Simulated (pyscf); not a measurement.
Structures and frequencies: ωB97X-D3(BJ)/def2-SVP in PySCF.

Task: For the elementary gas-phase step NH₃ + [Cl–B–Cl]• → H₂N–B(Cl)–Cl + H• (doublet surface; H–N broken, B–N formed), what barrier and reaction energy does ωB97M-D3(BJ)/def2-TZVP give, measured from the separated reactants?

Result: ΔE‡ = -11.2 kcal/mol, ΔE = -28.1 kcal/mol. Zero-point energy shifts the barrier by -0.5 kcal/mol. It is a substitution at N, with an imaginary mode of 1809i cm⁻¹. On the reactant side the descent ends in an adduct with a B–N contact, 29.6 kcal/mol under the separated species and 20.5 kcal/mol under the saddle at ωB97X-D3(BJ)/def2-TZVP. At ωB97M-D3(BJ) the saddle lies under the separated reactants, which points to a path from their complex (located at ωB97X-D3(BJ) alone). What is counted as formed (B–N) is already present as a longer contact in the reactant adduct; forming that adduct is a step of its own. At ωB97X-D3(BJ)/def2-TZVP the barrier from the zero used here is -9.1 kcal/mol. One saddle was located; it need not be the lowest between these sides. The angle at the attacked N is 120°.
